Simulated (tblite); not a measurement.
Question: Give a GFN2-xTB geometry of InChI=1S/C5H8N/c6-5-3-1-2-4-5/h1-4H2. (Doublet state.)

Answer: 
```xyz
14
C5H8N angstrom
N      1.106    2.280    0.487
C      0.584    1.203    0.257
C      1.301   -0.134    0.060
C      0.201   -1.187    0.121
C     -1.005   -0.472   -0.481
C     -0.914    0.931    0.108
H      2.083   -0.261    0.807
H      1.767   -0.102   -0.927
H      0.472   -2.093   -0.421
H     -0.004   -1.455    1.160
H     -0.909   -0.428   -1.568
H     -1.951   -0.957   -0.238
H     -1.346    0.970    1.111
H     -1.385    1.702   -0.499
```

Orientation and origin are arbitrary. Atoms count from 1 in this order. The 5-membered ring C2–C3–C4–C5–C6 has internal angles of 103.3° to 106.9° (sum 524°, against 540° for a flat polygon); it is puckered, 0.18 Å rms from its mean plane, widest ring torsion 41°. C2 (carbon bonded to 2 C and N) is planar (angles 126.6°, 126.5° and 106.9°, sum 360.0°, 0.00 Å off the plane of its three neighbours).

Bonds between heavy atoms (Å): N1=C2 1.218, C2–C3 1.530, C3–C4 1.524, C4–C5 1.526, C5–C6 1.524, C2–C6 1.530.

The geometry is computed with GFN2-xTB (gas phase). This method treats the open shell by occupation alone, without spin polarisation.

Point group: C2 (tolerance 0.08 Å). Its GFN2-xTB frequencies are all real (lowest 90 cm⁻¹). Torsions: N1–C2–C3–C4 167°, C2–C3–C4–C5 33°, C3–C4–C5–C6 -41°, C4–C5–C6–C2 33°.

One conformer stands for the species.

Wall time of the runs with 14 atoms in the input: GFN2-xTB geometry optimisation, 0.12 s; GFN2-xTB harmonic vibrations run, 0.28 s. They ran on one thread of Arm Neoverse V1. Each time covers all that its run computed. The hosts were shared with other jobs.
